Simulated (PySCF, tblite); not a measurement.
Isomers of C3H6NP. Calculated harmonic vibrations of the isolated species, GFN2-xTB (tblite), most abundant isotopes, no scaling. Against measured fundamentals such values can be off by several per cent, at times by over 20. Modes of hydrogen on phosphorus can be 10 to 20 % off. One conformer each.

Electronic energies: PBE0/pcSseg-1 single points on the GFN2-xTB geometries (PySCF, gas phase).

```
  SMILES  electronic energy, lowest = 0 (kJ/mol)
CN(C)C#P                                    93.3
  N#CCCP                                    18.7
  CPCC#N                                     0.0
```

Task: How do GFN2-xTB zero-point energies change the relative energies?

Result: 
```tsv
SMILES	ZPE (kJ/mol)	of it from modes above 1550 cm⁻¹	electronic (kJ/mol)	with ZPE, lowest = 0 (kJ/mol)	lowest mode (cm⁻¹)	rings
CPCC#N	212.9	117.0	0.0	0.0	83	0
N#CCCP	211.5	112.4	18.7	17.3	68	0
CN(C)C#P	224.3	117.7	93.3	104.7	53	0
```

The zero-point energies span 12.8 kJ/mol, from `N#CCCP` to `CN(C)C#P`. The order is unchanged.

Task: And how do the electronic energies of GFN2-xTB itself compare?

Result: `CPCC#N` 0.0; `N#CCCP` 8.3; `CN(C)C#P` 19.3 kJ/mol, lowest = 0. Against the energies above, taken from the same isomer `CPCC#N`, the largest difference is 74.0 kJ/mol.

Wall time of the runs with 11 atoms in the input, where recorded: PBE0/pcSseg-1 NMR shielding in PySCF (3 runs), 16 to 30 s each. They ran on one thread of Arm Neoverse N1 (where recorded). Some hosts were shared with other jobs.
